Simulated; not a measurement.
Job for the program: R-r2SCAN/def2-TZVPPD on H2O (SMILES O) with ghost functions, monomers drawn apart or pushed together. Files ending in .json are basis or fitting sets from the Basis Set Exchange.

Input:
```yaml
crystal:
  periodic: [false, false, false]
  atoms:
    - {symbol: O, position_ang: [0.61018981, 0.47544061, 2.22174060]}
    - {symbol: H, position_ang: [1.34444805, -0.08153828, 2.51215778]}
    - {symbol: H, position_ang: [0.03213859, 0.61830905, 2.98276611]}
basis:
  gaussian:
    orbitals: def2-TZVPPD.json
    ghost_atoms:
      - {symbol: C, position_ang: [-0.17782191, 0.91678711, -0.61249953]}
      - {symbol: Al, position_ang: [-0.32978266, -0.37361313, 0.86026338]}
      - {symbol: H, position_ang: [0.86233420, 1.09224218, -0.90214643]}
      - {symbol: H, position_ang: [-0.69800575, 0.55581439, -1.50582924]}
      - {symbol: H, position_ang: [-0.61951890, 1.88521093, -0.36002209]}
      - {symbol: H, position_ang: [0.58492859, -1.68608149, 0.82906625]}
      - {symbol: H, position_ang: [-1.71430386, -0.46922958, 1.65672070]}
hamiltonian:
  xc: {name: r2SCAN}
scf: {lower_state_search: off}
```

The head of its log:

```
WARN dft: RAYON_NUM_THREADS=1 ignored (pool sized by the plan → 1); use --threads N
Functional definition: r2SCAN
these checks for a lower state are left out or cut short: stability, starts, cluster_reference, orbital_swaps, neighbouring_geometries, increment
integrals: 0.14 GiB planned
1015 factors; their error is unknown
mean field: 1.14 GiB planned
mean field evaluation 1: about -2074.8306 eV, gradient 5.5e1 eV
mean field evaluation 2: about -2060.0515 eV, gradient 1.0e2 eV
```

Task: What total energy does the run end on?

Result: -76.4253 hartree.
